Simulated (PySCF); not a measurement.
Bonding in `CC#CC(=O)Cl`

Species: C4H3ClO.
SMILES with atom numbers: `[CH3:1][C:2]#[C:3][C:4](=[O:5])[Cl:6]` (hydrogens: H7, H8, H9 on C1)

Structure used (PBE0-D3(BJ)/def2-SVP), in Å, numbered top down from 1:
```xyz
9
C4H3ClO angstrom
C     -0.6651   -0.2048    0.7217
C      0.3089    0.0806   -0.3101
C      1.1277    0.3201   -1.1741
C      2.0856    0.6262   -2.1935
O      2.4712    1.7013   -2.5173
Cl     2.6826   -0.8517   -2.9901
H     -1.0516    0.7215    1.1724
H     -1.5127   -0.7703    0.3044
H     -0.2127   -0.8169    1.5176
```

Bond orders from the PBE0/pcSseg-1 density (PySCF). Geometry: PBE0-D3(BJ)/def2-SVP; no solvent, vibrations or thermal averaging.

(1) Where do the orders between heavy atoms depart from those drawn in the SMILES?

(2) Set the Mayer orders of the bonds between heavy atoms beside their lengths.

Answers

(1) The largest departure is 0.641, at C2–C3 (drawn triple, 2.359). Drawn single, order above 1.12: C1–C2 (1.213). Drawn double or triple, more than 0.30 short of the drawn order: C2–C3 (2.359).

(2) 
```tsv
bond	drawn as	length (Å)	Mayer order
C1–C2	single	1.447	1.213
C2–C3	triple	1.214	2.359
C3–C4	single	1.432	0.940
C4–O5	double	1.187	2.011
C4–Cl6	single	1.782	1.041
```

By pair of heavy elements: C–C: lowest C3–C4 (0.940, 1.432 Å), highest C2–C3 (2.359, 1.214 Å); in 1 of the 3 pairs the longer bond (by over 0.003 Å) has the higher order (by 0.02 or more).

And the bonds to hydrogen?

C–H: 0.92 (3 bonds).

Sum the orders of all bonds at each heavy atom with more than one neighbour and set the sums beside the valence in the SMILES.

C1 3.974 (drawn 4), C2 3.572 (drawn 4), C3 3.299 (drawn 4), C4 3.992 (drawn 4). Orders between atoms that aren't bonded are not in these sums.

The Mayer order sums products of elements of PS (density times overlap matrix) between the two atoms' basis functions, so it depends on the basis set.

These values come from a run that also computed NMR shieldings. The run took 12 s of wall time (with the writing of density and orbital grids) on an Arm Neoverse V2 with one thread, shared host with 96 logical CPUs at a one-minute load of 67, and the process peaked at 0.61 GiB of memory.
